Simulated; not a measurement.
**Redistribution: C4H9F + C2H7N → C4H11N + C2H5F**

Species: C4H9F (1-fluorobutane) `CCCCF`, singlet; C2H7N (ethanamine) `CCN`, singlet; C4H11N `CCCCN`, singlet; C2H5F `CCF`, singlet. The partners trade F for NH2; both sit on C, so the bond types are kept.

Shapes, held fixed at every level: PBE0-D4/def2-TZVP. Flexible molecules stand in one conformer, not always the lowest. Programs: an electronic-structure code. Electronic energies: no zero-point or thermal term.

| level | kind | ΔE (kJ/mol) | less CCSD(T)/CBS estimate | core time (sum over the molecules) |
| --- | --- | --- | --- | --- |
| PBE-D4/def2-TZVPP | GGA | +2.4 | +0.5 | 48 s |
| r2SCAN-D4/def2-TZVPP | meta-GGA | +2.9 | +1.0 | 76 s |
| B3LYP-D4/def2-TZVPP | global hybrid | +1.6 | -0.3 | 1.8 min |
| PBE0-D4/def2-TZVPP | global hybrid | +2.0 | +0.1 | 53 s |
| wB97M-V/def2-TZVPP | range-separated hybrid | +1.7 | -0.2 | 3.5 min |
| wB97X-V/def2-TZVPP | range-separated hybrid | +2.1 | +0.2 | 2.5 min |
| MP2/def2-TZVPP | perturbation theory | +0.4 | -1.5 | – |
| CCSD(T)/CBS estimate | coupled cluster or CI | +1.9 | 0.0 | 3.2 h |

The highest level, CCSD(T)/CBS estimate, gives ΔE = +1.9 kJ/mol; the levels span +0.4 to +2.9. That is about zero within the method's error. The column of differences is taken from that level and isn't an error. No measured value is set beside it here. The CBS estimate extrapolates MP2 from def2-TZVPP and def2-QZVPP and adds CCSD(T) − MP2 in the triple-zeta set, cores frozen. Core time is wall time times threads, on shared x86 and Arm servers, and rough.

Run times: 31 of the runs behind this (inputs of 8 to 16 atoms) took 1.2 s to 5.5 min of wall time each (median 4.1 s), on 2 to 4 threads of Arm Neoverse V1 or Intel Xeon 6975P-C (where recorded). Of these: PBE-D4/def2-TZVPP single point (4 runs), 1.2 to 3.1 s each; CCSD(T)/def2-TZVPP single point (4 runs), 9.5 s to 5.5 min each. Each time covers all that its run computed. Some hosts were shared with other jobs. The program was a development build.
